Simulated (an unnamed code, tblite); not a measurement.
Species of one formula, C2H7B (singlet), each relaxed with PBE-D4/def2-TZVP in the unnamed code.

The xTB rows come from tblite. HSE06 is defined as in plane-wave codes, on full-range PBE exchange. Correlated methods freeze 3 core orbitals.

Other spin states weren't relaxed.

A: BH2Et (C2H7B)

B: BMe2H (C2H7B)

Q: Estimate which lies lowest at each level, and how far above it the others are (kJ/mol).

A: 
```json
{"level": "GFN1-xTB", "A": "97.2", "B": "0.0"}
{"level": "GFN2-xTB", "A": "11.6", "B": "0.0"}
{"level": "HF/STO-3G", "A": "54.7", "B": "0.0"}
{"level": "HF/def2-TZVP", "A": "61.1", "B": "0.0"}
{"level": "HF/def2-TZVPP", "A": "61.6", "B": "0.0"}
{"level": "PBE-D4/def2-SVP", "A": "71.1", "B": "0.0"}
{"level": "PBE-D4/def2-TZVP", "A": "70.6", "B": "0.0"}
{"level": "r2SCAN-D4/def2-TZVP", "A": "72.1", "B": "0.0"}
{"level": "PBE0-D4/def2-SVP", "A": "70.3", "B": "0.0"}
{"level": "PBE0-D4/def2-TZVP", "A": "69.4", "B": "0.0"}
{"level": "HSE06-D4/def2-TZVP", "A": "69.5", "B": "0.0"}
{"level": "ωB97M-V/def2-TZVP", "A": "68.5", "B": "0.0"}
{"level": "MP2/def2-TZVP", "A": "64.1", "B": "0.0"}
{"level": "MP2/def2-TZVPP", "A": "64.4", "B": "0.0"}
{"level": "CCSD/def2-TZVPP", "A": "63.9", "B": "0.0"}
{"level": "CCSD(T)/def2-TZVPP", "A": "64.0", "B": "0.0"}
```
Point groups (tolerance 0.1 Å): A Cs, B C2.

Timing (inputs of 10 atoms), on Arm Neoverse V1: CCSD(T)/def2-TZVPP single point in the unnamed code (2 runs), 30 to 31 s each on 2 threads. The times give a sense of scale. The hosts were shared, and the unnamed code was a development build.
